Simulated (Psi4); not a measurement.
# O2F (SMILES [O]OF) at UPBE0/def2-TZVPPD

What is the vertical ionisation energy of O2F at UPBE0/def2-TZVPPD? 

Program for the calculation: Psi4 1.11.

5 further runs of the same task are left out: 3 that didn't finish, 2 set aside as unsound or not needed.

**1. The system as given**

O2F has 3 atoms, charge 0, and is taken as a doublet. SMILES: `[O]OF`. The coordinates come from a PBE0-D4/def2-TZVP relaxation.

Bond lengths: O1–O2 1.181 Å. A long bond or contact: O2–F3 1.573 Å.

**2. Energy and gradient at UPBE0/def2-TZVPPD**

calc.inp

```
memory 2.2 GB

molecule {
  0 2
  O
  O 1 1.181137
  F 2 1.573215 1 111.00452
  symmetry c1
}

set globals {
  reference uks
  puream true
  e_convergence 1e-09
  d_convergence 1e-08
  scf_type pk
  dft_radial_points 99
  dft_spherical_points 590
  maxiter 100
}

e_tot = gradient('pbe0/def2-TZVPPD')
```

Launch:

```sh
$ psi4 -n 1 calc.inp calc.out
```

calc.out:

```text
Psi4 1.11 release

gradient() will perform analytic gradient computation.

   => Loading Basis Set <=

    Name: DEF2-TZVPPD
    Role: ORBITAL
    Keyword: BASIS

         ---------------------------------------------------------
                                   SCF
                              UKS Reference
                        1 Threads,   2098 MiB Core
         ---------------------------------------------------------

  ==> Geometry <==

    Molecular point group: c1
    Full point group: Cs

    Geometry (in Angstrom), charge = 0, multiplicity = 2:

       Center              X                  Y                   Z               Mass
    ------------   -----------------  -----------------  -----------------  -----------------
         O           -0.547234924278     1.020729837610     0.000000000000    15.994914619570
         O           -0.547234924278    -0.160407162390     0.000000000000    15.994914619570
         F            0.921443325074    -0.724312860274     0.000000000000    18.998403162730

  Running in c1 symmetry.

  Rotational constants: A =      2.73843  B =      0.36177  C =      0.31955 [cm^-1]
  Rotational constants: A =  82096.01298  B =  10845.44715  C =   9579.87930 [MHz]
  Nuclear repulsion =   69.596685161349086

  Charge       = 0
  Multiplicity = 2
  Electrons    = 25
  Nalpha       = 13
  Nbeta        = 12

  ==> Algorithm <==

  SCF Algorithm Type is PK.
  DIIS enabled.
  MOM disabled.
  Fractional occupation disabled.
  Guess Type is SAD.
  Energy threshold   = 1.00e-09
  Density threshold  = 1.00e-08
  Integral threshold = 1.00e-12

  ==> Primary Basis <==

  Basis Set: DEF2-TZVPPD
    Blend: DEF2-TZVPPD
    Number of shells: 42
    Number of basis functions: 120
    Number of Cartesian functions: 138
    Spherical Harmonics?: true
    Max angular momentum: 3

  ==> DFT Potential <==

   => LibXC <=

    Version 7.1.2

   => Composite Functional: PBE0 <=

    PBE0 Hyb-GGA Exchange-Correlation Functional

    Deriv               =              1
    GGA                 =           TRUE
    Meta                =          FALSE

    Exchange Hybrid     =           TRUE
    MP2 Hybrid          =          FALSE

   => Exchange Functionals <=

    0.7500   Perdew, Burke & Ernzerhof

   => Exact (HF) Exchange <=

    0.2500               HF

   => Correlation Functionals <=

    1.0000   Perdew, Burke & Ernzerhof

   => LibXC Density Thresholds  <==

    XC_HYB_GGA_XC_PBEH:  1.00E-15

   => Molecular Quadrature <=

    Radial Scheme          =       TREUTLER
    Pruning Scheme         =           NONE
    Nuclear Scheme         =       TREUTLER

    Blocking Scheme        =         OCTREE
    BS radius alpha        =              1
    Pruning alpha          =              1
    Radial Points          =             99
    Spherical Points       =            590
    Total Points           =         172591
    Total Blocks           =           1350
    Max Points             =            256
    Max Functions          =            118
    Weights Tolerance      =       1.00E-15

  ==> Integral Setup <==

  Using in-core PK algorithm.
   Calculation information:
      Number of atoms:                   3
      Number of AO shells:              42
      Number of primitives:             69
      Number of atomic orbitals:       138
      Number of basis functions:       120

      Integral cutoff                 1.00e-12
      Number of threads:                 1

  Performing in-core PK
  Using 52714860 doubles for integral storage.
  We computed 390965 shell quartets total.
  Whereas there are 408156 unique shell quartets.

  ==> DiskJK: Disk-Based J/K Matrices <==

    J tasked:                  Yes
    K tasked:                  Yes
    wK tasked:                  No
    Memory [MiB]:             1416
    Schwarz Cutoff:          1E-12

  Cached 25.0% of DFT collocation blocks in 0.126 [GiB].

  Minimum eigenvalue in the overlap matrix is 1.9747652377E-04.
  Reciprocal condition number of the overlap matrix is 2.9438171631E-05.
    Using symmetric orthogonalization.

  ==> Pre-Iterations <==

  SCF Guess: Superposition of Atomic Densities via on-the-fly atomic UHF (no occupation information).

   -------------------------
    Irrep   Nso     Nmo
   -------------------------
     A        120     120
   -------------------------
    Total     120     120
   -------------------------

  ==> Iterations <==

                        Total Energy        Delta E     RMS |[F,P]|

   @UKS iter SAD:  -249.50615827426807   -2.49506e+02   0.00000e+00
   @UKS iter   1:  -249.84940719180531   -3.43249e-01   4.05608e-03 DIIS/ADIIS
   @UKS iter   2:  -249.36065672871734    4.88750e-01   1.06556e-02 DIIS/ADIIS
   @UKS iter   3:  -249.89921552503432   -5.38559e-01   2.33222e-03 DIIS/ADIIS
   @UKS iter   4:  -249.91765473678694   -1.84392e-02   1.47580e-03 DIIS/ADIIS
   @UKS iter   5:  -249.92823897439607   -1.05842e-02   2.24588e-04 DIIS/ADIIS
   @UKS iter   6:  -249.92861247648693   -3.73502e-04   6.05424e-05 DIIS
   @UKS iter   7:  -249.92870284101534   -9.03645e-05   3.72759e-05 DIIS
   @UKS iter   8:  -249.92877663498626   -7.37940e-05   2.86625e-05 DIIS
   @UKS iter   9:  -249.92887259156632   -9.59566e-05   2.12414e-05 DIIS
   @UKS iter  10:  -249.92893958381214   -6.69922e-05   1.26176e-05 DIIS
   @UKS iter  11:  -249.92897209732891   -3.25135e-05   4.77998e-06 DIIS
   @UKS iter  12:  -249.92897289039172   -7.93063e-07   1.59290e-06 DIIS
   @UKS iter  13:  -249.92897292256620   -3.21745e-08   3.83737e-07 DIIS
   @UKS iter  14:  -249.92897292591414   -3.34794e-09   2.14376e-07 DIIS
   @UKS iter  15:  -249.92897292679910   -8.84967e-10   5.33350e-08 DIIS
   @UKS iter  16:  -249.92897292692922   -1.30115e-10   2.46129e-08 DIIS
   @UKS iter  17:  -249.92897292694252   -1.33014e-11   1.07076e-08 DIIS
   @UKS iter  18:  -249.92897292694479   -2.27374e-12   3.20545e-09 DIIS
  Energy and wave function converged.

  ==> Post-Iterations <==

   Electrons on quadrature grid:
      Nalpha   =   12.9999998400 ; deviation = -1.600e-07
      Nbeta    =   11.9999998679 ; deviation = -1.321e-07
      Ntotal   =   24.9999997079 ; deviation = -2.921e-07

   @Spin Contamination Metric:   4.009021637E-02
   @S^2 Expected:                7.500000000E-01
   @S^2 Observed:                7.900902164E-01
   @S   Expected:                5.000000000E-01
   @S   Observed:                5.000000000E-01

    Orbital Energies [Eh]
    ---------------------

    Alpha Occupied:

       1A    -24.782038     2A    -19.479461     3A    -19.397382
       4A     -1.424907     5A     -1.187526     6A     -0.895631
       7A     -0.655364     8A     -0.643446     9A     -0.625648
      10A     -0.437753    11A     -0.422810    12A     -0.396252
      13A     -0.356386

    Alpha Virtual:

      14A     -0.136735    15A      0.045512    16A      0.051666
      17A      0.064025    18A      0.073517    19A      0.120236
      20A      0.123662    21A      0.125374    22A      0.148465
      23A      0.150595    24A      0.184406    25A      0.203304
      26A      0.276592    27A      0.305369    28A      0.357463
      29A      0.365029    30A      0.404560    31A      0.448073
      32A      0.452893    33A      0.453059    34A      0.463434
      35A      0.487324    36A      0.489597    37A      0.526574
      38A      0.546418    39A      0.563361    40A      0.612883
      41A      0.632668    42A      0.646443    43A      0.653692
      44A      0.658806    45A      0.769769    46A      0.849498
      47A      0.891360    48A      0.892584    49A      0.943194
      50A      0.972480    51A      1.048251    52A      1.111888
      53A      1.226937    54A      1.338253    55A      1.436208
      56A      1.449632    57A      1.479340    58A      1.625793
      59A      1.741632    60A      1.805052    61A      1.957316
      62A      2.048392    63A      2.093290    64A      2.274485
      65A      2.274564    66A      2.331631    67A      2.333246
      68A      2.466086    69A      2.482757    70A      2.532879
      71A      2.733624    72A      2.913827    73A      2.998861
      74A      3.106521    75A      3.218035    76A      3.238869
      77A      3.408976    78A      3.524443    79A      3.870600
      80A      4.212198    81A      4.261277    82A      4.529115
      83A      4.660972    84A      4.666394    85A      4.734095
      86A      4.873207    87A      4.939919    88A      5.040091
      89A      5.127318    90A      5.379203    91A      5.697213
      92A      5.760100    93A      6.149345    94A      6.222609
      95A      6.262016    96A      6.290346    97A      6.317687
      98A      6.406087    99A      6.441537   100A      6.471250
     101A      6.628631   102A      6.889503   103A      6.893776
     104A      6.896258   105A      6.898649   106A      7.076995
     107A      7.092585   108A      7.213595   109A      7.259001
     110A      7.546419   111A      7.663380   112A      8.471569
     113A      8.476747   114A      8.586329   115A      8.591945
     116A      8.749319   117A      9.216829   118A     43.509223
     119A     44.070221   120A     57.257952

    Beta Occupied:

       1A    -24.787107     2A    -19.463540     3A    -19.376158
       4A     -1.393894     5A     -1.196213     6A     -0.846669
       7A     -0.628997     8A     -0.600733     9A     -0.562428
      10A     -0.426374    11A     -0.421050    12A     -0.391707

    Beta Virtual:

      13A     -0.151617    14A     -0.127709    15A      0.049598
      16A      0.054030    17A      0.064150    18A      0.079160
      19A      0.121419    20A      0.124759    21A      0.131675
      22A      0.149337    23A      0.151667    24A      0.189651
      25A      0.214477    26A      0.283633    27A      0.309572
      28A      0.362543    29A      0.369109    30A      0.406489
      31A      0.453638    32A      0.459355    33A      0.468389
      34A      0.469146    35A      0.493465    36A      0.498742
      37A      0.542834    38A      0.549943    39A      0.563070
      40A      0.613083    41A      0.634164    42A      0.651686
      43A      0.655123    44A      0.661315    45A      0.776349
      46A      0.852608    47A      0.893903    48A      0.914961
      49A      0.946249    50A      0.975752    51A      1.049776
      52A      1.111215    53A      1.240059    54A      1.342152
      55A      1.462251    56A      1.474410    57A      1.485956
      58A      1.645603    59A      1.776241    60A      1.830509
      61A      1.973231    62A      2.052963    63A      2.127672
      64A      2.275143    65A      2.276345    66A      2.343322
      67A      2.343324    68A      2.469286    69A      2.490310
      70A      2.584120    71A      2.752169    72A      2.928334
      73A      3.057390    74A      3.121128    75A      3.236494
      76A      3.241794    77A      3.409858    78A      3.525185
      79A      3.866245    80A      4.214894    81A      4.277862
      82A      4.552509    83A      4.686311    84A      4.688165
      85A      4.748379    86A      4.915217    87A      4.979254
      88A      5.074950    89A      5.171521    90A      5.407043
      91A      5.729611    92A      5.786790    93A      6.206818
      94A      6.266224    95A      6.314058    96A      6.325792
      97A      6.378722    98A      6.445032    99A      6.465891
     100A      6.523149   101A      6.645996   102A      6.883725
     103A      6.887852   104A      6.897213   105A      6.899764
     106A      7.071327   107A      7.089811   108A      7.218454
     109A      7.288645   110A      7.558265   111A      7.657355
     112A      8.472727   113A      8.476635   114A      8.576929
     115A      8.579572   116A      8.758004   117A      9.197715
     118A     43.525862   119A     44.086448   120A     57.253396

    Final Occupation by Irrep:
              A
    DOCC [    12 ]
    SOCC [     1 ]
    NA   [    13 ]
    NB   [    12 ]

  @UKS Final Energy:  -249.92897292694479

   => Energetics <=

    Nuclear Repulsion Energy =             69.5966851613490860
    One-Electron Energy =                -483.5578533359175708
    Two-Electron Energy =                 184.6398181924833750
    DFT Exchange-Correlation Energy =     -20.6076229448597203
    Empirical Dispersion Energy =           0.0000000000000000
    VV10 Nonlocal Energy =                  0.0000000000000000
    Total Energy =                       -249.9289729269447946

  UHF NO Occupations:
  HONO-2 :   11  A 1.9987333
  HONO-1 :   12  A 1.9817973
  HONO-0 :   13  A 1.0000000
  LUNO+0 :   14  A 0.0182027
  LUNO+1 :   15  A 0.0012667
  LUNO+2 :   16  A 0.0004048
  LUNO+3 :   17  A 0.0001603

Computation Completed

Properties will be evaluated at   0.000000,   0.000000,   0.000000 [a0]

Properties computed using the SCF density matrix

 Multipole Moments:

 ------------------------------------------------------------------------------------
     Multipole            Electronic (a.u.)      Nuclear  (a.u.)        Total (a.u.)
 ------------------------------------------------------------------------------------

 L = 1.  Multiply by 2.5417464519 to convert [e a0] to [Debye]
 Dipole X            :          0.3006835           -0.8745064           -0.5738229
 Dipole Y            :         -0.3998918            0.6874175            0.2875257
 Dipole Z            :         -0.0000000            0.0000000           -0.0000000
 Magnitude           :                                                    0.6418284

 ------------------------------------------------------------------------------------

	total time  =         20 seconds =       0.33 minutes

         ------------------------------------------------------------
                                   SCF GRAD
         ------------------------------------------------------------

  ==> Geometry <==

    Molecular point group: c1
    Full point group: Cs

    Geometry (in Angstrom), charge = 0, multiplicity = 2:

       Center              X                  Y                   Z               Mass
    ------------   -----------------  -----------------  -----------------  -----------------
         O           -0.547234924278     1.020729837610     0.000000000000    15.994914619570
         O           -0.547234924278    -0.160407162390     0.000000000000    15.994914619570
         F            0.921443325074    -0.724312860274     0.000000000000    18.998403162730

  Nuclear repulsion =   69.596685161349086

  ==> Basis Set <==

  Basis Set: DEF2-TZVPPD
    Blend: DEF2-TZVPPD
    Number of shells: 42
    Number of basis functions: 120
    Number of Cartesian functions: 138
    Spherical Harmonics?: true
    Max angular momentum: 3

  ==> DirectJKGrad: Integral-Direct SCF Gradients <==

    Gradient:                    1
    J tasked:                  Yes
    K tasked:                  Yes
    wK tasked:                  No
    Integrals threads:           1
    Schwarz Cutoff:          1E-12

  ==> DFT Potential <==

   => LibXC <=

    Version 7.1.2

   => Composite Functional: PBE0 <=

    PBE0 Hyb-GGA Exchange-Correlation Functional

    Deriv               =              1
    GGA                 =           TRUE
    Meta                =          FALSE

    Exchange Hybrid     =           TRUE
    MP2 Hybrid          =          FALSE

   => Exchange Functionals <=

    0.7500   Perdew, Burke & Ernzerhof

   => Exact (HF) Exchange <=

    0.2500               HF

   => Correlation Functionals <=

    1.0000   Perdew, Burke & Ernzerhof

   => LibXC Density Thresholds  <==

    XC_HYB_GGA_XC_PBEH:  1.00E-15

   => Molecular Quadrature <=

    Radial Scheme          =       TREUTLER
    Pruning Scheme         =           NONE
    Nuclear Scheme         =       TREUTLER

    Blocking Scheme        =         OCTREE
    BS radius alpha        =              1
    Pruning alpha          =              1
    Radial Points          =             99
    Spherical Points       =            590
    Total Points           =         172591
    Total Blocks           =           1350
    Max Points             =            256
    Max Functions          =            118
    Weights Tolerance      =       1.00E-15

  -Total Gradient:
     Atom            X                  Y                   Z
    ------   -----------------  -----------------  -----------------
       1        0.000040149836     0.001570899914     0.000000000000
       2        0.000590013694    -0.001844864006     0.000000000000
       3       -0.000623668814     0.000276493525    -0.000000000000

	total time  =          6 seconds =       0.10 minutes

    Psi4 run time: 0:00:25.66
```

Run time: 26 s. Hardware: 1 thread of Intel Xeon 6975P-C (Granite Rapids), shared host; peak memory 0.74 GiB.

(Continued in part 2 of 2.)
